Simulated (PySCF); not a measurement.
Homolysis of single bonds, series allyl-X. Isolated molecules, 0 K electronic values unless said otherwise. One relaxed conformer stands for each flexible species; it need not be the lowest. Strings in code marks are SMILES.

Calculation: PBE0-D4/def2-TZVP in PySCF. 

```tsv
species	highest occupied spin orbital (eV)
whole molecule (`CCC=C` (C–C–C–C torsion 120°))	–
radical fragment (`[CH2]C`)	-5.93
radical fragment (`[CH2]F`)	-6.41
radical fragment (`[F]`)	-12.46
radical fragment (`[O]C`)	-7.73
radical fragment (`[C]#N`)	-10.83
radical fragment (`[CH2]S`)	-5.24
radical fragment (`C=CC[S]` (C–C–C–S torsion 119°))	-6.68
whole molecule (`C=CCC=C` (C–C–C–C torsion -122°, C–C–C–C torsion 122°))	–
whole molecule (`C=CCCO`)	–
radical fragment (`[CH2][SeH]`)	-5.32
radical fragment (`[SeH]`)	-6.98
```
